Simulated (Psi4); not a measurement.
**wB97X-D/def2-SV(P) (sweep point 1) run of HOF (hypofluorous acid)**

What is the vertical ionisation energy of HOF (hypofluorous acid) at wB97X-D/def2-SV(P) (sweep point 1)? 

The results are computed with Psi4 1.11.

## (1) Starting point

HOF: 3 atoms, total charge 0, spin state singlet. As SMILES, `OF`. The shape is that of a GFN2-xTB optimisation.

Bond lengths: O1–F2 1.386 Å, O1–H3 0.971 Å. Angles: F2–O1–H3 102.3°.

## (2) A single-point energy at wB97X-D/def2-SV(P) (sweep point 1)

Contents of fho.dat:

```
memory 1600 mb

molecule geom {
  0 1
  O      0.414430    -0.197140     0.208800
  F     -0.212000     1.020440    -0.004820
  H     -0.202430    -0.823300    -0.203980
  symmetry c1
}

set {
  puream               true
  scf_type             pk
  dft_radial_points    99
  dft_spherical_points 590
}

e_tot, wfn = energy("wb97x-d/def2-SV(P)", return_wfn=True)
```

Started as:

```console
$ psi4 fho.dat fho.out -n 1
```

fho.out:

```text
[...]
  Running in c1 symmetry.
[...]
  Nuclear repulsion =   34.420598141556617
[...]
  Multiplicity = 1
[...]
  Nalpha       = 9
  Nbeta        = 9
[...]
    Number of basis functions: 30
[...]
   @RKS iter   1:  -175.28977999059907   -3.91370e-01   1.05084e-02 DIIS/ADIIS
[...]
   @RKS iter   8:  -175.32993613466670   -2.35906e-08   9.56765e-07 DIIS
[...]
    Orbital Energies [Eh]
    ---------------------
    Doubly Occupied:
       1A    -24.850939     2A    -19.352877     3A     -1.350868
       4A     -1.049945     5A     -0.668951     6A     -0.585890
       7A     -0.567417     8A     -0.464153     9A     -0.396994
[...]
  @RKS Final Energy:  -175.32993613466670
   => Energetics <=
    Nuclear Repulsion Energy =             34.4205981415566171
    One-Electron Energy =                -311.6133569159314334
    Two-Electron Energy =                 115.4972589211319587
    DFT Exchange-Correlation Energy =     -13.6343925672388249
    Empirical Dispersion Energy =          -0.0000437141850377
    VV10 Nonlocal Energy =                  0.0000000000000000
    Total Energy =                       -175.3299361346666956
[...]
 Multipole Moments:
 ------------------------------------------------------------------------------------
     Multipole            Electronic (a.u.)      Nuclear  (a.u.)        Total (a.u.)
 ------------------------------------------------------------------------------------
 L = 1.  Multiply by 2.5417464519 to convert [e a0] to [Debye]
 Dipole X            :         -0.4046546           -0.0795225           -0.4841771
 Dipole Y            :          1.0799707           -1.7430680           -0.6630973
 Dipole Z            :         -0.0000000            0.0000000           -0.0000000
 Magnitude           :                                                    0.8210514
[...]
```

Run time: 3.6 s. Hardware: 1 thread of Intel Xeon Platinum 8488C (Sapphire Rapids), shared host; peak memory 0.35 GiB.

## (3) The doublet cation at the same level

Contents of input.dat:

```
memory 1600 MB

molecule {
  1 2
  O      0.414430    -0.197140     0.208800
  F     -0.212000     1.020440    -0.004820
  H     -0.202430    -0.823300    -0.203980
  symmetry c1
}

set {
  reference uks
  puream true
  scf_type pk
  dft_radial_points 99
  dft_spherical_points 590
  maxiter 150
}

e_tot, wfn = energy("wb97x-d/def2-SV(P)", return_wfn=True)
print_variables()
```

Started as:

```console
$ psi4 -n 1 input.dat output.dat
```

output.dat:

```text
[...]
  Running in c1 symmetry.
[...]
  Nuclear repulsion =   34.420598141556617
[...]
  Multiplicity = 2
[...]
  Nalpha       = 9
  Nbeta        = 8
[...]
    Number of basis functions: 30
[...]
   @UKS iter   1:  -174.80972693586529    8.86835e-02   1.18522e-02 ADIIS/DIIS
[...]
   @UKS iter  11:  -174.86023776761888   -2.77458e-08   9.52970e-07 DIIS
[...]
   @S^2 Observed:                7.537278016E-01
[...]
    Orbital Energies [Eh]
    ---------------------
    Alpha Occupied:
       1A    -25.329797     2A    -19.885955     3A     -1.817069
       4A     -1.526252     5A     -1.117764     6A     -1.051144
       7A     -1.035487     8A     -0.906301     9A     -0.904571
    Alpha Virtual:
      10A     -0.393954    11A     -0.181098    12A      0.292751
      13A      0.538568    14A      0.578111    15A      0.592371
      16A      0.779684    17A      0.877312    18A      0.892365
      19A      0.944555    20A      1.264879    21A      2.009513
      22A      2.026595    23A      2.102186    24A      2.152726
      25A      2.533213    26A      2.713155    27A      2.718240
[...]
  @UKS Final Energy:  -174.86023776761888
   => Energetics <=
    Nuclear Repulsion Energy =             34.4205981415566171
    One-Electron Energy =                -303.4520922844820916
    Two-Electron Energy =                 107.5058603060563200
    DFT Exchange-Correlation Energy =     -13.3345602165646913
    Empirical Dispersion Energy =          -0.0000437141850377
    VV10 Nonlocal Energy =                  0.0000000000000000
    Total Energy =                       -174.8602377676188553
[...]
 Multipole Moments:
 ------------------------------------------------------------------------------------
     Multipole            Electronic (a.u.)      Nuclear  (a.u.)        Total (a.u.)
 ------------------------------------------------------------------------------------
 L = 1.  Multiply by 2.5417464519 to convert [e a0] to [Debye]
 Dipole X            :         -0.2824515           -0.0795225           -0.3619740
 Dipole Y            :          0.5626772           -1.7430680           -1.1803908
 Dipole Z            :          0.0000000            0.0000000            0.0000000
 Magnitude           :                                                    1.2346447
[...]
```

It took 5.1 s on 1 thread of Intel Xeon Platinum 8488C (Sapphire Rapids), shared host; peak memory 0.35 GiB.

## (4) Results

At wB97X-D/def2-SV(P) (sweep point 1):

| quantity | value |
| --- | --- |
| singlet HOF: total energy | -175.32994 Eh |
| singlet HOF: dipole moment | 2.09 D |
| singlet HOF: HOMO energy | -10.80 eV |
| singlet HOF: LUMO energy | 1.83 eV |
| singlet HOF: HOMO–LUMO gap | 12.63 eV |
| singlet HOF: dispersion energy | -0.11 kJ/mol |
| doublet cation: total energy | -174.86024 Eh |
| doublet cation: HOMO energy (highest over α and β) | -24.23 eV |
| doublet cation: LUMO energy (lowest over α and β) | -14.70 eV |
| doublet cation: dispersion energy | -0.11 kJ/mol |
| doublet cation: ⟨S²⟩ | 0.754 |
| vertical ionisation energy (to the doublet cation) | 12.781 eV |

In words: The vertical ionisation energy comes to 12.78 eV (1233 kJ/mol). The negative HOMO energy of the first species, 10.80 eV, lies 1.98 eV below that difference.
